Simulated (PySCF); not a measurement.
# One shape, several levels: MgNH2Cl (SMILES [NH2][Mg][Cl])

Wanted: a comparison of 5 runs (HF-D4/pc-1, HF/jun-cc-pV(D+d)Z, HF/aug-pcseg-1, HF/ma-def2-TZVP, HF/def2-QZVPP) of MgNH2Cl. Input form: a Python script.

The calculation is run with PySCF 2.14.0.

6 further runs of the same task are left out: 1 that didn't finish, 5 set aside as unsound or not needed.

## (1) The structure to begin with

MgNH2Cl has 5 atoms, charge 0, and is taken as a singlet. As SMILES, `[NH2][Mg][Cl]`. The coordinates come from a PBE0-D4/def2-TZVP relaxation.

Bond lengths: N1–Mg2 1.874 Å, Mg2–Cl3 2.184 Å, N1–H4 1.009 Å, N1–H5 1.009 Å. Angles: N1–Mg2–Cl3 180.0°, Mg2–N1–H4 126.3°, Mg2–N1–H5 126.3°, H4–N1–H5 107.3°.

## (2) Energy and one-electron properties at HF-D4/pc-1 (density fitting) (run 1)

input.py reads:

```python
import numpy
from pyscf import gto, scf, lo

mol = gto.M(
    atom='''
N       -0.617700       0.544600      -0.444600
Mg       0.624500      -0.561800       0.418000
Cl       2.072300      -1.850800       1.423300
H       -0.787700       1.519100      -0.248100
H       -1.241500       0.275300      -1.190000
''',
    verbose=4,
    charge=0,
    basis='pc-1',
    max_memory=1860,
)

myscf = scf.RHF(mol)
myscf = myscf.density_fit()
myscf.disp = 'd4'
myscf.kernel()

e_tot = myscf.e_tot
print('E = %.10f Eh' % e_tot)
dip = myscf.dip_moment()
pop, q = myscf.mulliken_pop()
quad = myscf.quad_moment()
occ = myscf.mo_coeff[:, myscf.mo_occ > 0]
iaos = lo.vec_lowdin(lo.iao.iao(mol, occ), myscf.get_ovlp())
c = iaos.T @ myscf.get_ovlp() @ occ
pop_iao, q_iao = scf.hf.mulliken_pop(lo.iao.reference_mol(mol), (c * myscf.mo_occ[myscf.mo_occ > 0]) @ c.T, numpy.eye(c.shape[0]), verbose=0)
print('IAO charges', numpy.round(q_iao, 4))
```

Started as:

```console
OMP_NUM_THREADS=1 python input.py
```

The log of the run:

```text
PySCF version 2.14.0

[INPUT] num. atoms = 5
[INPUT] num. electrons = 38
[INPUT] charge = 0
[INPUT] spin (= nelec alpha-beta = 2S) = 0
[INPUT] symmetry False subgroup None
[INPUT] Mole.unit = angstrom
[INPUT] Symbol           X                Y                Z      unit          X                Y                Z       unit  Magmom
[INPUT]  1 N     -0.617700000000   0.544600000000  -0.444600000000 AA   -1.167283827144   1.029144847438  -0.840172234982 Bohr   0.0
[INPUT]  2 Mg     0.624500000000  -0.561800000000   0.418000000000 AA    1.180133964791  -1.061648136781   0.789905520068 Bohr   0.0
[INPUT]  3 Cl     2.072300000000  -1.850800000000   1.423300000000 AA    3.916079447936  -3.497505111345   2.689647193093 Bohr   0.0
[INPUT]  4 H     -0.787700000000   1.519100000000  -0.248100000000 AA   -1.488537268320   2.870682955827  -0.468841051505 Bohr   0.0
[INPUT]  5 H     -1.241500000000   0.275300000000  -1.190000000000 AA   -2.346094983648   0.520241602093  -2.248774088232 Bohr   0.0

[... 41 lines left out ...]
WARN: Even tempered Gaussians are generated as DF auxbasis for  N Mg H Cl
[... 24 lines left out ...]
converged SCF energy = -714.776107391394
[... 1 line left out ...]
Dipole moment(X, Y, Z, Debye): -1.75041,  1.55504, -1.21219
[... 22 lines left out ...]
pop of  1 Mg 3px          0.16182
pop of  1 Mg 3py          0.11835
pop of  1 Mg 3pz          0.11543
pop of  2 Cl 1s           2.00033
pop of  2 Cl 2s           2.00714
pop of  2 Cl 3s           0.83998
pop of  2 Cl 4s           1.10993
pop of  2 Cl 2px          2.00406
pop of  2 Cl 2py          2.00405
pop of  2 Cl 2pz          2.00404
pop of  2 Cl 3px          1.03379
pop of  2 Cl 3py          1.03846
pop of  2 Cl 3pz          1.04801
pop of  2 Cl 4px          0.83280
pop of  2 Cl 4py          0.84546
pop of  2 Cl 4pz          0.86505
pop of  2 Cl 3dxy         0.00299
pop of  2 Cl 3dyz         0.00178
pop of  2 Cl 3dz^2        0.00117
pop of  2 Cl 3dxz         0.00217
pop of  2 Cl 3dx2-y2      0.00157
pop of  3 H 1s            0.71554
pop of  3 H 2s            0.07008
pop of  3 H 2px           0.00797
pop of  3 H 2py           0.02224
pop of  3 H 2pz           0.00850
pop of  4 H 1s            0.71551
pop of  4 H 2s            0.07010
pop of  4 H 2px           0.01395
pop of  4 H 2py           0.00768
pop of  4 H 2pz           0.01708
 ** Mulliken atomic charges  **
charge of    0N =     -1.05568
charge of    1Mg =      1.34712
charge of    2Cl =     -0.64278
charge of    3H =      0.17566
charge of    4H =      0.17568
Traceless quadrupole moment (Debye*A):

IAO charges [-1.2646  1.6227 -0.8189  0.2304  0.2304]
```

Wall time 0.93 s (1 thread of Arm Neoverse V1, shared host); peak memory 0.12 GiB.

Atomic charges (e):

| atom | Mulliken | IAO |
| --- | --- | --- |
| N1 | -1.056 | -1.265 |
| Mg2 | +1.347 | +1.623 |
| Cl3 | -0.643 | -0.819 |
| H4 | +0.176 | +0.230 |
| H5 | +0.176 | +0.230 |

## (3) Localised orbitals at HF/jun-cc-pV(D+d)Z (density fitting) (run 2)

job.py reads:

```python
import numpy
from pyscf import gto, scf, lo
from pyscf import df

mol = gto.M(
    atom=[
    ('N', (-0.617700, 0.544600, -0.444600)),
    ('Mg', (0.624500, -0.561800, 0.418000)),
    ('Cl', (2.072300, -1.850800, 1.423300)),
    ('H', (-0.787700, 1.519100, -0.248100)),
    ('H', (-1.241500, 0.275300, -1.190000)),
],
    max_memory=1860,
    basis='jun-cc-pv(d+d)z',
    verbose=4,
)

calc0 = scf.RHF(mol)
calc0 = calc0.density_fit(auxbasis=df.aug_etb(mol, beta=2.0))
calc0.kernel()

e_final = calc0.e_tot
print(f'total energy: {e_final:.8f} hartree')
occ = calc0.mo_coeff[:, 7:mol.nelec[0]]
loc = lo.PM(mol, occ).kernel()
r1 = numpy.einsum('xij,ip,jp->px', mol.intor('int1e_r'), loc, loc)
spread = numpy.einsum('ij,ip,jp->p', mol.intor('int1e_r2'), loc, loc) - (r1 ** 2).sum(1)
centres = r1 * 0.529177
print('orbital  centre (A)  spread (bohr^2)')
for i, (c, s) in enumerate(zip(centres, spread), 1):
    print('%3d %9.4f %9.4f %9.4f %9.4f' % (i, *c, s))
```

Started as:

```console
OMP_NUM_THREADS=1 python job.py
```

The log of the run:

```text
PySCF version 2.14.0

[INPUT] num. atoms = 5
[INPUT] num. electrons = 38
[INPUT] charge = 0
[INPUT] spin (= nelec alpha-beta = 2S) = 0
[INPUT] symmetry False subgroup None
[INPUT] Mole.unit = angstrom
[INPUT] Symbol           X                Y                Z      unit          X                Y                Z       unit  Magmom
[INPUT]  1 N     -0.617700000000   0.544600000000  -0.444600000000 AA   -1.167283827144   1.029144847438  -0.840172234982 Bohr   0.0
[INPUT]  2 Mg     0.624500000000  -0.561800000000   0.418000000000 AA    1.180133964791  -1.061648136781   0.789905520068 Bohr   0.0
[INPUT]  3 Cl     2.072300000000  -1.850800000000   1.423300000000 AA    3.916079447936  -3.497505111345   2.689647193093 Bohr   0.0
[INPUT]  4 H     -0.787700000000   1.519100000000  -0.248100000000 AA   -1.488537268320   2.870682955827  -0.468841051505 Bohr   0.0
[INPUT]  5 H     -1.241500000000   0.275300000000  -1.190000000000 AA   -2.346094983648   0.520241602093  -2.248774088232 Bohr   0.0

[... 65 lines left out ...]
converged SCF energy = -714.837678054783
total energy: -714.83767805 hartree
[... 1 line left out ...]
******** <class 'pyscf.lo.pipek.PipekMezey'> ********
conv_tol = 1e-06
conv_tol_grad = None
max_cycle = 100
max_stepsize = 0.05
max_iters = 20
kf_interval = 5
kf_trust_region = 5
ah_start_tol = 1000000000.0
ah_start_cycle = 1
ah_level_shift = 0
ah_conv_tol = 1e-12
ah_lindep = 1e-14
ah_max_cycle = 40
ah_trust_region = 3
init_guess = atomic
algorithm = ciah
pop_method = meta_lowdin
exponent = 2
Set conv_tol_grad to 0.000316228
Init f(x)= 10.293041875095  |g|= 0.193308
macro= 1  f(x)= 10.44136080778  delta_f= 0.148319  |g|= 0.35454  4 KF 20 Hx
macro= 2  f(x)= 10.562968271469  delta_f= 0.121607  |g|= 0.250179  3 KF 15 Hx
macro= 3  f(x)= 10.586750187225  delta_f= 0.0237819  |g|= 0.069801  4 KF 25 Hx
macro= 4  f(x)= 10.588137861449  delta_f= 0.00138767  |g|= 0.00350268  4 KF 20 Hx
macro= 5  f(x)= 10.588158358494  delta_f= 2.0497e-05  |g|= 0.000783352  2 KF 9 Hx
macro= 6  f(x)= 10.588158358519  delta_f= 2.51923e-11  |g|= 5.15842e-05  1 KF 1 Hx
macro X = 6  f(x)= 10.588158358519  |g|= 5.15842e-05  12 intor 18 KF 90 Hx
orbital  centre (A)  spread (bohr^2)
  1    0.6245   -0.5618    0.4180    0.5721
  2    0.6246   -0.5621    0.4181    0.5962
  3    0.6249   -0.5619    0.4181    0.5956
[... 8 lines of this table left out ...]
 12   -0.6681    0.3082   -0.1081    3.2714
```

It took 1.6 s on 1 thread of Arm Neoverse V1, shared host; peak memory 0.15 GiB.

Run 3 isn't shown in full; the table further down has it.

## (4) Localised orbitals at HF/ma-def2-TZVP (density fitting) (run 4)

calc.py reads:

```python
import numpy
from pyscf import gto, lo
from pyscf import df

molecule = gto.Mole()
molecule.atom = [
    ('N', (-0.617700, 0.544600, -0.444600)),
    ('Mg', (0.624500, -0.561800, 0.418000)),
    ('Cl', (2.072300, -1.850800, 1.423300)),
    ('H', (-0.787700, 1.519100, -0.248100)),
    ('H', (-1.241500, 0.275300, -1.190000)),
]
molecule.verbose = 4
molecule.max_memory = 1860
molecule.basis = 'ma-def2-tzvp'
molecule.build()

mf = molecule.RHF()
mf = mf.density_fit(auxbasis=df.aug_etb(molecule, beta=2.0))
mf.kernel()

energy = mf.e_tot
print('E = %.10f Eh' % energy)
occ = mf.mo_coeff[:, 7:molecule.nelec[0]]
loc = lo.PM(molecule, occ).kernel()
r1 = numpy.einsum('xij,ip,jp->px', molecule.intor('int1e_r'), loc, loc)
spread = numpy.einsum('ij,ip,jp->p', molecule.intor('int1e_r2'), loc, loc) - (r1 ** 2).sum(1)
centres = r1 * 0.529177
print('orbital  centre (A)  spread (bohr^2)')
for i, (c, s) in enumerate(zip(centres, spread), 1):
    print('%3d %9.4f %9.4f %9.4f %9.4f' % (i, *c, s))
```

Started as:

```console
OMP_NUM_THREADS=1 python calc.py
```

The log of the run:

```text
PySCF version 2.14.0

[INPUT] num. atoms = 5
[INPUT] num. electrons = 38
[INPUT] charge = 0
[INPUT] spin (= nelec alpha-beta = 2S) = 0
[INPUT] symmetry False subgroup None
[INPUT] Mole.unit = angstrom
[INPUT] Symbol           X                Y                Z      unit          X                Y                Z       unit  Magmom
[INPUT]  1 N     -0.617700000000   0.544600000000  -0.444600000000 AA   -1.167283827144   1.029144847438  -0.840172234982 Bohr   0.0
[INPUT]  2 Mg     0.624500000000  -0.561800000000   0.418000000000 AA    1.180133964791  -1.061648136781   0.789905520068 Bohr   0.0
[INPUT]  3 Cl     2.072300000000  -1.850800000000   1.423300000000 AA    3.916079447936  -3.497505111345   2.689647193093 Bohr   0.0
[INPUT]  4 H     -0.787700000000   1.519100000000  -0.248100000000 AA   -1.488537268320   2.870682955827  -0.468841051505 Bohr   0.0
[INPUT]  5 H     -1.241500000000   0.275300000000  -1.190000000000 AA   -2.346094983648   0.520241602093  -2.248774088232 Bohr   0.0

[... 65 lines left out ...]
converged SCF energy = -714.860505548711
[... 2 lines left out ...]
******** <class 'pyscf.lo.pipek.PipekMezey'> ********
conv_tol = 1e-06
conv_tol_grad = None
max_cycle = 100
max_stepsize = 0.05
max_iters = 20
kf_interval = 5
kf_trust_region = 5
ah_start_tol = 1000000000.0
ah_start_cycle = 1
ah_level_shift = 0
ah_conv_tol = 1e-12
ah_lindep = 1e-14
ah_max_cycle = 40
ah_trust_region = 3
init_guess = atomic
algorithm = ciah
pop_method = meta_lowdin
exponent = 2
Set conv_tol_grad to 0.000316228
Init f(x)= 10.314890244911  |g|= 0.186795
macro= 1  f(x)= 10.491342903951  delta_f= 0.176453  |g|= 0.375627  4 KF 20 Hx
macro= 2  f(x)= 10.567354072153  delta_f= 0.0760112  |g|= 0.245446  3 KF 15 Hx
macro= 3  f(x)= 10.604025465302  delta_f= 0.0366714  |g|= 0.0720194  4 KF 20 Hx
macro= 4  f(x)= 10.607840159784  delta_f= 0.00381469  |g|= 0.00200191  4 KF 19 Hx
macro= 5  f(x)= 10.607850402585  delta_f= 1.02428e-05  |g|= 0.00038285  2 KF 9 Hx
macro= 6  f(x)= 10.607850402669  delta_f= 8.48051e-11  |g|= 1.36095e-05  1 KF 1 Hx
macro X = 6  f(x)= 10.607850402669  |g|= 1.36095e-05  12 intor 18 KF 84 Hx
orbital  centre (A)  spread (bohr^2)
  1    0.6246   -0.5619    0.4181    0.5727
  2    0.6248   -0.5625    0.4183    0.5968
  3    0.6253   -0.5621    0.4182    0.5956
[... 8 lines of this table left out ...]
 12   -0.5857    0.5168   -0.4233    4.2528
```

It took 2.6 s on 1 thread of Arm Neoverse V1, shared host; peak memory 0.21 GiB.

## (5) Localised orbitals at HF/def2-QZVPP (density fitting with def2-universal-jkfit) (run 5)

job.py reads:

```python
import numpy
from pyscf import gto, scf, lo

mol = gto.Mole()
mol.atom = '''
N   -0.617700   0.544600  -0.444600
Mg   0.624500  -0.561800   0.418000
Cl   2.072300  -1.850800   1.423300
H   -0.787700   1.519100  -0.248100
H   -1.241500   0.275300  -1.190000
'''
mol.max_memory = 1860
mol.basis = 'def2-qzvpp'
mol.spin = 0
mol.verbose = 4
mol.build()

calc0 = scf.RHF(mol)
calc0 = calc0.density_fit(auxbasis='def2-universal-jkfit')
calc0.kernel()

energy = calc0.e_tot
print('E(%s) = %.9f' % ('HF', energy))
occ = calc0.mo_coeff[:, 7:mol.nelec[0]]
loc = lo.ibo.ibo(mol, occ)
r1 = numpy.einsum('xij,ip,jp->px', mol.intor('int1e_r'), loc, loc)
spread = numpy.einsum('ij,ip,jp->p', mol.intor('int1e_r2'), loc, loc) - (r1 ** 2).sum(1)
centres = r1 * 0.529177
print('orbital  centre (A)  spread (bohr^2)')
for i, (c, s) in enumerate(zip(centres, spread), 1):
    print('%3d %9.4f %9.4f %9.4f %9.4f' % (i, *c, s))
```

Started as:

```console
OMP_NUM_THREADS=1 python job.py
```

The log of the run:

```text
PySCF version 2.14.0

[INPUT] num. atoms = 5
[INPUT] num. electrons = 38
[INPUT] charge = 0
[INPUT] spin (= nelec alpha-beta = 2S) = 0
[INPUT] symmetry False subgroup None
[INPUT] Mole.unit = angstrom
[INPUT] Symbol           X                Y                Z      unit          X                Y                Z       unit  Magmom
[INPUT]  1 N     -0.617700000000   0.544600000000  -0.444600000000 AA   -1.167283827144   1.029144847438  -0.840172234982 Bohr   0.0
[INPUT]  2 Mg     0.624500000000  -0.561800000000   0.418000000000 AA    1.180133964791  -1.061648136781   0.789905520068 Bohr   0.0
[INPUT]  3 Cl     2.072300000000  -1.850800000000   1.423300000000 AA    3.916079447936  -3.497505111345   2.689647193093 Bohr   0.0
[INPUT]  4 H     -0.787700000000   1.519100000000  -0.248100000000 AA   -1.488537268320   2.870682955827  -0.468841051505 Bohr   0.0
[INPUT]  5 H     -1.241500000000   0.275300000000  -1.190000000000 AA   -2.346094983648   0.520241602093  -2.248774088232 Bohr   0.0

nuclear repulsion = 105.039113396224
number of shells = 80
number of NR pGTOs = 343
number of NR cGTOs = 250
basis = def2-qzvpp
ecp = {}

******** <class 'pyscf.df.df_jk.DFRHF'> ********
method = DFRHF
initial guess = minao
damping factor = 0
level_shift factor = 0
DIIS = <class 'pyscf.scf.diis.CDIIS'>
diis_start_cycle = 1
diis_space = 8
diis_damp = 0
SCF conv_tol = 1e-09
SCF conv_tol_grad = None
SCF max_cycles = 50
direct_scf = False
Set gradient conv threshold to 3.16228e-05
Initial guess from minao.
******** <class 'pyscf.df.df.DF'> ********
auxbasis = def2-universal-jkfit
init E= -714.764576105988
  HOMO = -0.29194051571676  LUMO = -0.0756153260241064  gap/eV = 5.88651
cycle= 1 E= -714.840217086114  delta_E= -0.0756  |g|= 0.388  |ddm|= 1.55
  HOMO = -0.332979759082599  LUMO = 0.0220689322752217  gap/eV = 9.66137
cycle= 2 E= -714.877230659331  delta_E= -0.037  |g|= 0.203  |ddm|= 0.41
  HOMO = -0.383246539570327  LUMO = 0.0222857384235315  gap/eV = 11.03510
cycle= 3 E= -714.885802726232  delta_E= -0.00857  |g|= 0.0392  |ddm|= 0.107
  HOMO = -0.368832193438059  LUMO = 0.0241374213903833  gap/eV = 10.69325
cycle= 4 E= -714.886569794957  delta_E= -0.000767  |g|= 0.014  |ddm|= 0.0503
  HOMO = -0.370243855002556  LUMO = 0.0236832754468641  gap/eV = 10.71930
cycle= 5 E= -714.886671025082  delta_E= -0.000101  |g|= 0.00517  |ddm|= 0.0164
  HOMO = -0.368947365729105  LUMO = 0.0236287404242809  gap/eV = 10.68254
cycle= 6 E= -714.88669488841  delta_E= -2.39e-05  |g|= 0.00166  |ddm|= 0.00988
  HOMO = -0.368783508164757  LUMO = 0.0235278028771494  gap/eV = 10.67533
cycle= 7 E= -714.886697423188  delta_E= -2.53e-06  |g|= 0.000326  |ddm|= 0.00342
  HOMO = -0.368741801999903  LUMO = 0.0235288354501108  gap/eV = 10.67423
cycle= 8 E= -714.886697515564  delta_E= -9.24e-08  |g|= 7.06e-05  |ddm|= 0.000554
  HOMO = -0.368730342376826  LUMO = 0.0235307625728915  gap/eV = 10.67397
cycle= 9 E= -714.8866975201  delta_E= -4.54e-09  |g|= 1.7e-05  |ddm|= 0.000158
  HOMO = -0.368726706120059  LUMO = 0.0235312648731701  gap/eV = 10.67388
cycle= 10 E= -714.886697520348  delta_E= -2.48e-10  |g|= 3.81e-06  |ddm|= 3.7e-05
  HOMO = -0.368726544899506  LUMO = 0.0235312916523094  gap/eV = 10.67388
Extra cycle  E= -714.886697520355  delta_E= -6.37e-12  |g|= 1.62e-06  |ddm|= 4.98e-06
converged SCF energy = -714.886697520355
E(HF) = -714.886697520
 Iterative localization: IB/P4/2x2, 7 iter; Final gradient 1.16e-09
orbital  centre (A)  spread (bohr^2)
  1    0.7439   -0.6682    0.5009    0.4773
  2    0.6249   -0.5621    0.4183    0.5993
  3    0.6250   -0.5623    0.4184    0.5966
  4    0.5071   -0.4571    0.3364    0.4765
  5   -0.7072    1.1356   -0.3114    2.0707
  6    2.3640   -2.1111    1.6260    2.7067
  7   -0.9891    0.3630   -0.8964    2.0709
  8   -0.3099    0.2702   -0.2306    2.6665
  9    1.6612   -1.4848    1.1378    3.0400
 10    2.0188   -1.8028    1.3863    4.6810
 11    2.0204   -1.8044    1.3870    4.6645
 12   -0.5845    0.5156   -0.4223    4.2300
```

Wall time 4.2 s (1 thread of Arm Neoverse V1, shared host); peak memory 0.27 GiB.

## (6) All runs side by side

| run | level | task | integral approximation | energy (Eh) | dipole moment (D) | HOMO energy (eV) | LUMO energy (eV) | wall time |
| --- | --- | --- | --- | --- | --- | --- | --- | --- |
| 1 | HF-D4/pc-1 (density fitting) | properties | auto | -714.776107 | 2.64 | -9.93 | 1.24 | 0.93 s |
| 2 | HF/jun-cc-pV(D+d)Z (density fitting) | localise | etb | -714.837678 | 2.34 | -10.01 | 0.29 | 1.6 s |
| 3 | HF/aug-pcseg-1 (density fitting with def2-universal-jkfit, C-PCM water) | localise | def2-universal-jkfit | -714.784218 | 2.79 | -9.80 | 0.54 | 8.4 s |
| 4 | HF/ma-def2-TZVP (density fitting) | localise | etb | -714.860506 | 2.30 | -10.03 | 0.24 | 2.6 s |
| 5 | HF/def2-QZVPP (density fitting with def2-universal-jkfit) | localise | def2-universal-jkfit | -714.886698 | 2.28 | -10.03 | 0.64 | 4.2 s |

## (7) Outcome

| quantity | value |
| --- | --- |
| run 5: total energy | -714.88670 Eh |
| run 5: dipole moment | 2.28 D |
| run 5: HOMO energy | -10.03 eV |
| run 5: LUMO energy | 0.64 eV |
| run 5: HOMO–LUMO gap | 10.67 eV |

What this shows: The dipole moment (its size) runs from 2.28 D (HF/def2-QZVPP) to 2.79 D (HF/aug-pcseg-1). The two ends differ in basis and solvent. The HOMO–LUMO gap runs from 10.27 eV (HF/ma-def2-TZVP) to 11.16 eV (HF-D4/pc-1). All runs together took 18 s, the longest 8.4 s.
